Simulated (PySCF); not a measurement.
Gas-phase reaction: t-C2H2Cl2 + 2 CCl4 ⇌ 5 Cl2 + C4H2

Computed with PySCF and rigid-rotor harmonic-oscillator thermochemistry at 1 bar. † marks an energy on the PBE0/def2-TZVP geometry and frequencies; other levels use their own. MP2 and CCSD(T) freeze the core. 6-31G* has spherical d functions here. All species are closed-shell singlets. MP2 isn't extrapolated to the basis-set limit; its ΔH°(298 K) is 780.2 kJ in def2-SVP and 721.7 kJ in def2-TZVPP. CCSD(T) isn't extrapolated to the basis-set limit; its ΔH°(298 K) is 716.5 kJ in def2-SVP and 660.1 kJ in def2-TZVPP. The harmonic model lacks anharmonicity and excited electronic states, which grow with temperature; levels with a mode under 35 cm⁻¹ are left out.

```json
[
 {"level": "BLYP/def2-TZVP†", "ΔE electronic, kJ": "515", "ΔH°(298 K), kJ": "502", "ΔS°(298 K), J/K": "452", "ΔG°(800 K), kJ": "142"},
 {"level": "CCSD(T)/def2-SVP†", "ΔE electronic, kJ": "729", "ΔH°(298 K), kJ": "716", "ΔS°(298 K), J/K": "452", "ΔG°(800 K), kJ": "356"},
 {"level": "HF/6-31G*", "ΔE electronic, kJ": "682", "ΔH°(298 K), kJ": "668", "ΔS°(298 K), J/K": "456", "ΔG°(800 K), kJ": "304"},
 {"level": "M06-2X/def2-TZVP†", "ΔE electronic, kJ": "661", "ΔH°(298 K), kJ": "648", "ΔS°(298 K), J/K": "452", "ΔG°(800 K), kJ": "288"},
 {"level": "MP2/def2-SVP†", "ΔE electronic, kJ": "793", "ΔH°(298 K), kJ": "780", "ΔS°(298 K), J/K": "452", "ΔG°(800 K), kJ": "420"},
 {"level": "MP2/def2-TZVPP†", "ΔE electronic, kJ": "734", "ΔH°(298 K), kJ": "722", "ΔS°(298 K), J/K": "452", "ΔG°(800 K), kJ": "362"},
 {"level": "PBE0/def2-SVP†", "ΔE electronic, kJ": "784", "ΔH°(298 K), kJ": "771", "ΔS°(298 K), J/K": "452", "ΔG°(800 K), kJ": "411"},
 {"level": "PBE0/def2-TZVP", "ΔE electronic, kJ": "688", "ΔH°(298 K), kJ": "675", "ΔS°(298 K), J/K": "452", "ΔG°(800 K), kJ": "315"},
 {"level": "ωB97X-V/def2-TZVP†", "ΔE electronic, kJ": "717", "ΔH°(298 K), kJ": "704", "ΔS°(298 K), J/K": "452", "ΔG°(800 K), kJ": "344"}
]
```
ΔH° is lowest at BLYP/def2-TZVP† and highest at MP2/def2-SVP†. No reference value is set beside these.
